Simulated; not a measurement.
Structure relaxation of SrZn

All numbers below come from an electronic-structure code, DFT PBE, scalar-relativistic, plane waves, PAW. Cutoff 420 eV, Γ-centred k mesh, Gaussian smearing, no spin polarisation in the final step.

The start puts SrZn on the tungsten carbide structure type (P-6m2, No. 187), with Sr in place of W, Zn in place of C, at a guessed volume.

```xyz
2
Lattice="4.1393 0.0000 0.0000 -2.0697 3.5847 0.0000 0.0000 0.0000 4.0373" Properties=species:S:1:pos:R:3 pbc="T T T"
Sr    0.0000    0.0000    0.0000
Zn    2.0697    1.1949    2.0186
```

Cell and atoms relax at zero pressure; the relaxation can't lower the symmetry of the start.

Energies over the elements count from the elements' standard structures at the same level, with no empirical corrections.

**Question.** Which crystal results?

**Answer.** It keeps P-6m2 (No. 187). The result has the tungsten carbide structure. Conventional cell: a = 4.312 Å, c = 4.291 Å. Around Sr lie 6 Zn at 3.29 Å; Zn has 6 Sr at 3.29 Å.

```
Sr Zn
1.0
     4.31163    0.00000    0.00000
    -2.15582    3.73398    0.00000
     0.00000    0.00000    4.29091
Sr Zn
1 1
Direct
  0.00000 0.00000 0.00000
  0.66667 0.33333 0.50000
```

**Question.** What are its volume, energy, density and gap?

**Answer.** The volume per atom is 34.54 Å³, the density is 3.68 g/cm³ and the energy over the elements is -0.03 eV/atom. The gap on the 18×18×14 mesh is 0 eV (a metal).

The final run used a 18×18×14 mesh on its 2-atom cell and 0.10 eV smearing. For metals, differences of a few meV/atom aren't resolved. Symmetry constrained the relaxation, so the result can be a saddle point.

Cost: 3 runs of about 6.7 core-minutes in all, on Intel Xeon Platinum 8259CL (Skylake/Cascade Lake) (shared hosts).